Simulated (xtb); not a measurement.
# [HSO3]− (SMILES O=[SH](=O)[O-]): levels of theory compared

Wanted: a comparison of 3 runs (GFN-FF, GFN2-xTB, GFN1-xTB) of [HSO3]−. 

The results are computed with xtb 6.7.1.

4 further runs of the same task are left out: 2 that didn't finish, 2 set aside as unsound or not needed.

### 1 The molecule

[HSO3]−: 5 atoms, total charge -1, spin state singlet. SMILES: `O=[SH](=O)[O-]`. The shape is that of a GFN2-xTB optimisation.

Bond lengths: O1–S2 1.457 Å, S2–O3 1.457 Å, S2–O4 1.456 Å, S2–H5 1.447 Å. Angles: O1–S2–O3 115.1°, O1–S2–O4 115.2°, O3–S2–O4 115.2°, O1–S2–H5 102.9°, O3–S2–H5 102.9°, O4–S2–H5 102.9°.

### 2 Energy and forces at GFN-FF (run 1)

.CHRG reads:

```
-1
```

.UHF reads:

```
0
```

struc.xyz reads:

```xyz
5
start
O     -0.31209    -0.25760     1.42401
S     -0.06029    -0.07210     0.00129
O      0.69897    -1.13964    -0.63600
O     -1.19076     0.42871    -0.76789
H      0.86416     1.04063    -0.02141
```

Launch:

```
$ xtb --grad --gff -- struc.xyz > xtb.out
```

The log of the run:

```text
* xtb version 6.7.1
[...]
         ::                     SUMMARY                     ::
         :::::::::::::::::::::::::::::::::::::::::::::::::::::
         :: total energy              -1.898572689081 Eh    ::
         :: gradient norm              0.056231446240 Eh/a0 ::
         ::.................................................::
         :: bond energy               -0.528818705691 Eh    ::
         :: angle energy               0.000876366885 Eh    ::
         :: torsion energy             0.000000000000 Eh    ::
         :: repulsion energy           0.068337046012 Eh    ::
         :: electrostat energy        -1.436981660357 Eh    ::
         :: dispersion energy         -0.001985735929 Eh    ::
         :: HB energy                  0.000000000000 Eh    ::
         :: XB energy                  0.000000000000 Eh    ::
         :: bonded atm energy          0.000000000000 Eh    ::
         :: external energy            0.000000000000 Eh    ::
         :: add. restraining           0.000000000000 Eh    ::
         :: total charge              -1.000000000000 e     ::
[...]
molecular dipole:
                 x           y           z       tot (Debye)
 q only:        0.656       0.791      -0.017       2.613
           -------------------------------------------------
          | TOTAL ENERGY               -1.898572689081 Eh   |
          | GRADIENT NORM               0.056231446240 Eh/α |
           -------------------------------------------------
########################################################################
[WARNING] Runtime exception occurred
-1- gfnff_setup: Could not read topology file.
########################################################################
[...]
```

Standard error:

```text
normal termination of xtb
```

Wall time 0.014 s (1 thread of Arm Neoverse V1, shared host).

### 3 Energy and forces at GFN2-xTB (run 2)

struc.xyz reads:

```xyz
5

O     -0.312090    -0.257600     1.424010
S     -0.060290    -0.072100     0.001290
O      0.698970    -1.139640    -0.636000
O     -1.190760     0.428710    -0.767890
H      0.864160     1.040630    -0.021410
```

Launch:

```
$ xtb struc.xyz -c -1 --grad --json > struc.out 2> xtb.err
```

The log of the run:

```text
* xtb version 6.7.1
[...]
          :  # basis functions                  23          :
[...]
          :  # electrons                        26          :
[...]
          :  Hamiltonian                  GFN2-xTB          :
[...]
          :  net charge                         -1          :
          :  unpaired electrons                  0          :
[...]
   *** convergence criteria satisfied after 11 iterations ***
[...]
         ::                     SUMMARY                     ::
         :::::::::::::::::::::::::::::::::::::::::::::::::::::
         :: total energy             -16.180315294948 Eh    ::
         :: gradient norm              0.000890268449 Eh/a0 ::
         :: HOMO-LUMO gap              8.623624628619 eV    ::
         ::.................................................::
         :: SCC energy               -16.241403414033 Eh    ::
         :: -> isotropic ES            0.200234238549 Eh    ::
         :: -> anisotropic ES         -0.009034909667 Eh    ::
         :: -> anisotropic XC         -0.006961368396 Eh    ::
         :: -> dispersion             -0.003423975662 Eh    ::
         :: repulsion energy           0.061088119085 Eh    ::
         :: add. restraining           0.000000000000 Eh    ::
         :: total charge              -1.000000000000 e     ::
         :::::::::::::::::::::::::::::::::::::::::::::::::::::
[...]
        13        2.0000           -0.2211240              -6.0171 (HOMO)
        14                          0.0957884               2.6065 (LUMO)
[...]
          | TOTAL ENERGY              -16.180315294948 Eh   |
          | GRADIENT NORM               0.000890268449 Eh/α |
          | HOMO-LUMO GAP               8.623624628619 eV   |
           -------------------------------------------------
[...]
```

Standard error:

```text
normal termination of xtb
```

It took 0.022 s on 1 thread of Arm Neoverse V1, shared host.

### 4 Energy and gradient at GFN1-xTB (run 3)

input.inp reads:

```
$chrg -1
$spin 0
$end
```

geom.xyz reads:

```xyz
5
HO3S
O     -0.312090    -0.257600     1.424010
S     -0.060290    -0.072100     0.001290
O      0.698970    -1.139640    -0.636000
O     -1.190760     0.428710    -0.767890
H      0.864160     1.040630    -0.021410
```

Launch:

```
$ xtb -I input.inp --grad --json --gfn 1 -- geom.xyz > run.log 2> xtb.err
```

The log of the run:

```text
* xtb version 6.7.1
[...]
          :  # basis functions                  24          :
[...]
          :  # electrons                        26          :
[...]
          :  Hamiltonian                  GFN1-xTB          :
[...]
          :  net charge                         -1          :
          :  unpaired electrons                  0          :
[...]
   *** convergence criteria satisfied after 11 iterations ***
[...]
         ::                     SUMMARY                     ::
         :::::::::::::::::::::::::::::::::::::::::::::::::::::
         :: total energy             -18.504959312237 Eh    ::
         :: gradient norm              0.053862012064 Eh/a0 ::
         :: HOMO-LUMO gap              8.026939647820 eV    ::
         ::.................................................::
         :: SCC energy               -18.579008155106 Eh    ::
         :: -> electrostatic           0.237006354268 Eh    ::
         :: repulsion energy           0.075247331026 Eh    ::
         :: dispersion energy         -0.001198488156 Eh    ::
         :: halogen bond corr.         0.000000000000 Eh    ::
         :: add. restraining           0.000000000000 Eh    ::
         :: total charge              -1.000000000000 e     ::
         :::::::::::::::::::::::::::::::::::::::::::::::::::::
[...]
        13        2.0000           -0.2503678              -6.8129 (HOMO)
        14                          0.0446168               1.2141 (LUMO)
[...]
          | TOTAL ENERGY              -18.504959312237 Eh   |
          | GRADIENT NORM               0.053862012064 Eh/α |
          | HOMO-LUMO GAP               8.026939647820 eV   |
           -------------------------------------------------
[...]
```

Standard error:

```text
normal termination of xtb
```

It took 0.022 s on 1 thread of Arm Neoverse V1, shared host.

### 5 All runs side by side

```csv
run,level,energy (Eh),dispersion energy (kJ/mol),largest force (eV/Å),wall time
1,GFN-FF,-1.898573,-5.21,1.572,0.014 s
2,GFN2-xTB,-16.180315,-8.99,0.036,0.022 s
3,GFN1-xTB,-18.504959,-3.15,2.262,0.022 s
```

### 6 Outcome

```
                       quantity         value
            run 3: total energy  -18.50496 Eh
             run 3: HOMO energy      -6.81 eV
             run 3: LUMO energy       1.21 eV
           run 3: HOMO–LUMO gap       8.03 eV
       run 3: dispersion energy  -3.15 kJ/mol
run 3: largest force on an atom    2.262 eV/Å
```

In words: Force-field and semi-empirical energies have zeros of their own, so their totals don't compare. All runs together took 0.058 s, the longest 0.022 s.
